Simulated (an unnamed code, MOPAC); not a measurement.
Molecule: silane, SiH4, charge 0, multiplicity 1. SMILES: [SiH4]
Coordinates optimised at B3LYP-D3(BJ)/def2-TZVP (unnamed code):
```xyz
5

Si     0.0000     0.0000     0.0000
H      0.8756     0.8547     0.8331
H     -0.8222    -0.8655     0.8753
H     -0.8862     0.8545    -0.8220
H      0.8328    -0.8437    -0.8864
```
Charge 0, spin multiplicity 1.

Wanted: vertical ionisation energy to the doublet, in eV. Terms: each state is the SCF solution reached for its charge and spin; six Cartesian d functions in 6-31G* and its kin unless marked 5d; no spin-orbit coupling; no dispersion term unless named; UHF or UKS for open shells; non-relativistic. First-principles rows: single points at B3LYP-D3(BJ) geometries (unnamed code). Semi-empirical rows: differences of heats of formation at the shared geometry for vertical values.

```tsv
species	coefficient	E at B3LYP/6-31G* (unnamed code), Eh	E at wB97X-V/def2-TZVPD (unnamed code), Eh	heat of formation at PM3 (MOPAC), kcal/mol
charge 1, doublet	+1	-291.42433	-291.37372	275.53
charge 0, singlet	-1	-291.88365	-291.83995	12.51
```

Measured values: CCCBDB table in ASE; they hold spin-orbit and core effects.  Value to compare with, the measured value: 12.30 eV. 1 Eh = 27.2114 eV and 1 eV = 23.0605 kcal/mol.

**Question.** Compute it at each level from the table, and compare with the measured value.

**Answer.** 
- B3LYP/6-31G*: the sum of coefficient times E is 0.45932 Eh, or 12.499 eV. Result: 12.50 eV. Its error against the measured value is 0.20 eV.
- wB97X-V/def2-TZVPD: the sum of coefficient times E is 0.46623 Eh, or 12.687 eV. Result: 12.69 eV. Its error against the measured value is 0.39 eV.
- PM3: the sum of coefficient times heat of formation is 263.02 kcal/mol, or 11.41 eV. Its error against the measured value is -0.89 eV.
